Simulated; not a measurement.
# HSi–PH2⁺, doublet in cc-pVDZ: errors against RCCSDT(Q)

Geometry: that of the HSi–PH2, singlet, kept fixed.

```xyz
5

Si   -0.0424    0.0815    1.1719
P     0.0737   -0.0272   -0.9960
H     0.0174   -1.4414    1.1942
H    -0.6056   -1.0910   -1.6214
H    -0.4962    1.0976   -1.6217
```

Basis cc-pVDZ. Correlated methods freeze the noble-gas cores, which leaves 11 electrons in 41 orbitals. R marks a restricted (for open shells ROHF) determinant, U an unrestricted one.

Full CI isn't at hand for all of this; RCCSDT(Q) serves as the reference, and is uncertain by the last step of the cluster series or more. The frozen core follows each run's orbitals, which can shift R against U totals by a few meV.

Unrestricted rows (U) aren't spin-pure: their determinants' ⟨S²⟩ exceeds S(S+1) by up to 0.32, so they mix in states of higher spin. HF rows: UHF is the lowest solution found. Coupled cluster chose its determinant by a search with trial CCSD, here up to 0.11 eV above the lowest Hartree–Fock solution of its kind, and MP2 stands on that determinant too.

- UHF ⟨S²⟩: 1.071
- T1 diagnostic (RCCSD): 0.0403
- largest doubles amplitude (RCCSD): 0.085
- T1 diagnostic (UCCSD): 0.0622

Q: From what is known of these methods and the diagnostics, rank them by the size of their error in total energy against RCCSDT(Q) in cc-pVDZ, smallest first (an estimate: the text doesn't fix the numbers).
A. RMP2
B. UHF
C. RCCSD
D. UCCSDT
E. UMP2

A: D (1.6 kJ/mol), C (29.9 kJ/mol), A (137.8 kJ/mol), E (157.7 kJ/mol), B (608.0 kJ/mol).

All errors are against RCCSDT(Q) in cc-pVDZ. Within each family the higher level lies nearer, as is usual though not guaranteed.

Timing: 79 timed runs behind this (inputs of 5 atoms) took 0.75 to 99 s of wall time each (median 2.6 s), on one thread of Arm Neoverse V1. For example: CCSD(T)/cc-pVDZ (9 runs), 0.75 to 16 s each; CCSDT(Q)/cc-pVDZ (9 runs), 20 to 99 s each. Launch command: `dft run in.yaml --threads 1 --pin off --events-out ev --progress --plain --max-ram 2393MiB`. This isn't a like-for-like benchmark. The hosts were shared, and the program was a development build.
